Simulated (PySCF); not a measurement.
Species: 5-methyl-isothiazole, C4H5NS.
Numbering: `[CH3:1][c:2]1[cH:3][cH:4][n:5][s:6]1` (hydrogens: H7, H8, H9 on C1; H10 on C3; H11 on C4)

Geometry (PBE0-D3(BJ)/def2-SVP, Å), atoms numbered from 1 in this order:
```
atom  x, y, z in Å
C1    -1.804    0.299    0.264
C2    -0.336    0.053    0.198
C3     0.379   -0.678   -0.722
C4     1.767   -0.662   -0.413
N5     2.129    0.016    0.650
S6     0.781    0.684    1.348
H7    -2.238   -0.092    1.198
H8    -2.037    1.375    0.219
H9    -2.310   -0.193   -0.577
H10   -0.068   -1.197   -1.570
H11    2.541   -1.170   -0.997
```

Linear response at B3LYP/def2-SVPD (PySCF, frozen core in the response, non-relativistic).

Static isotropic polarisability: 70.51 au (10.45 Å³), principal values 47.8, 77.9, 85.9 au.

Task: What is the polarisability at 1064 nm and at the sodium D line?

Result: 71.25 au at 1064 nm (+1.1 %), 73.06 au at 589.3 nm (+3.6 %). The rise at 589.3 nm is 3.43 times that at 1064 nm; a pure ω² law gives 3.26. The lowest singlet lies at 224 nm, shorter than both wavelengths.

Task: What is the isotropic C6 coefficient between two such molecules, C6 = (3/π)∫α(iω)² dω?

Result: 1931 au (Eh·bohr⁶) by a ten-point quadrature over imaginary frequencies, which is 1150 eV·Å⁶ or 111 J·nm⁶/mol.

Task: Which effective excitation energy ω̄ makes London's formula C6 = (3/4)α²ω̄ exact here?

Result: ω̄ = 4·C6/(3α²) = 0.518 Eh = 14.1 eV. A one-pole form α(ω) = α/(1 − ω²/ω̄²) fitted to the 1064 nm value gives 11.4 eV.

Task: What molar refraction at the D line follows from R = (4π/3)·N_A·α′, with α′ the polarisability volume?

Result: α′ = 10.83 Å³ gives R = 27.31 cm³/mol, for isolated, non-vibrating species.

Task: What n − 1 at the D line would an ideal gas of it have at 273.15 K and 1 atm (2.6868 × 10¹⁹ cm⁻³), by n − 1 = 2π·N·α′?

Result: 18.28 × 10⁻⁴, a formal value whether or not that pressure can be reached.

Task: The lowest 6 singlets have (eV, f): 5.54, 0.003; 5.59, 0.107; 5.83, 0.089; 6.00, 0.000; 6.19, 0.000; 6.75, 0.001. What share of the static polarisability do they carry in the sum over states α = Σ f/ω²?

Result: 4.56 au, 6.5 % of α; the largest term, 2.55 au, is that of the state at 5.59 eV. Their oscillator strengths add up to 0.20. Higher states carry the rest.

Task: What three-body coefficient follows from the one-pole estimate C9 = (3/4)·α·C6?

Result: 102000 au. This is an estimate from the two numbers above, not a computed integral.

Timing: the TDDFT B3LYP/def2-SVPD run behind this (11 atoms in its input) needed 16 s of wall time on one thread of Intel Xeon Platinum 8488C, with a peak memory of 0.74 GiB. The host was shared, so the time is rough.
